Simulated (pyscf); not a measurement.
A first-order saddle from PySCF, ωB97X-D3(BJ)/def2-SVP:

```xyz
7

Si     0.3594    -0.0481     0.3193
F     -1.3893     0.6003    -0.1144
H     -0.3458    -1.1808     0.9850
H      0.8142    -0.4049    -1.0423
H      1.5091     0.1907     1.2387
F      0.3001     1.8581     0.1317
H     -0.7800     1.5704    -0.1063
```

Surface: singlet, charge 0. Lowest wavenumbers (cm⁻¹): 617i, 104, 509, 705, 743.

### Question
Name the species on either side of this saddle.

### Answer
F–SiH₃ (SMILES F[SiH3]) + HF (SMILES F) ⇌ F–SiH₃ (SMILES F[SiH3]) + HF (SMILES F), a four-centre exchange read from left to right: F–Si, F–H broken and F–Si, F–H formed. At CCSD(T)/def2-TZVPP + ΔMP2(QZVPP) it lies +29.3 kcal/mol from the left side and +29.3 kcal/mol from the right (each side as separated species at their lowest minima found). On the reactant side the descent ends in a complex, 4.3 kcal/mol under the separated species and 30.8 kcal/mol under the saddle at ωB97X-D3(BJ)/def2-TZVP. On the product side the descent ends in a complex, 4.3 kcal/mol under the separated species and 30.8 kcal/mol under the saddle at ωB97X-D3(BJ)/def2-TZVP. At ωB97X-D3(BJ) the barrier from the zero used here is 26.5 kcal/mol. This is the saddle that the search found; another between the same sides may lie lower. The CCSD(T) − MP2 part came from the unnamed code, without density fitting, on the same reference.
